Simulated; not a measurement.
C4H5F (`C=C=CCF`). Charge 0, multiplicity 1.

```json
{"atom": "C1", "x (Å)": "2.0857", "y (Å)": "-0.0480", "z (Å)": "-0.2279"}
{"atom": "C2", "x (Å)": "0.7993", "y (Å)": "-0.0660", "z (Å)": "-0.4047"}
{"atom": "C3", "x (Å)": "-0.4918", "y (Å)": "-0.0931", "z (Å)": "-0.5671"}
{"atom": "C4", "x (Å)": "-1.4553", "y (Å)": "0.0396", "z (Å)": "0.5639"}
{"atom": "F5", "x (Å)": "-2.2735", "y (Å)": "1.1418", "z (Å)": "0.3690"}
{"atom": "H6", "x (Å)": "2.6446", "y (Å)": "0.8806", "z (Å)": "-0.2793"}
{"atom": "H7", "x (Å)": "2.6390", "y (Å)": "-0.9597", "z (Å)": "-0.0279"}
{"atom": "H8", "x (Å)": "-0.9087", "y (Å)": "-0.2248", "z (Å)": "-1.5628"}
{"atom": "H9", "x (Å)": "-2.1094", "y (Å)": "-0.8364", "z (Å)": "0.6240"}
{"atom": "H10", "x (Å)": "-0.9300", "y (Å)": "0.1660", "z (Å)": "1.5128"}
```

(1) List the harmonic frequencies (cm⁻¹, unscaled) at PBE0-D4/def2-TZVP. (Best estimate.)

(2) Is this a minimum?

(3) Give the ideal-gas thermochemistry at 298.15 K and 1 bar (rigid rotor, harmonic oscillator; point group C1, symmetry number 1).

(4) And at 400, 500, 600, 800 and 1000 K?

(5) Rotational constants (cm⁻¹)?

Answers

(1) The program gave: 81, 197, 353, 363, 553, 613, 880, 891, 957, 1007, 1054, 1091, 1155, 1258, 1347, 1407, 1480, 1497, 2077, 3054, 3117, 3147, 3163, 3227.

(2) Yes, all 24 modes are real.

(3) Zero-point energy 203.2 kJ/mol; H(298) − E = 220.2 kJ/mol; entropy 311.0 J/(mol·K), of which translation 162.2, rotation 106.7, vibration 42.1; G(298) − E = 127.4 kJ/mol. Modes under 100 cm⁻¹ are hindered rotations or soft bends, so the harmonic entropy is rough.

(4) 
| T (K) | H − E (kJ/mol) | S (J/mol/K) | G − E (kJ/mol) |
| --- | --- | --- | --- |
| 400 | 229.8 | 338.8 | 94.3 |
| 500 | 241.2 | 364.1 | 59.2 |
| 600 | 254.2 | 387.7 | 21.6 |
| 800 | 283.8 | 430.1 | -60.3 |
| 1000 | 317.2 | 467.3 | -150.1 |

(5) 0.6882, 0.07638, 0.07535.

Wall times of runs on this molecule (10 atoms): PBE0-D4/def2-TZVP relaxation, 32 s; PBE0-D4/def2-TZVP vibrational analysis, 1.7 min. They ran on 4 threads (processor not recorded). The program was a development build.
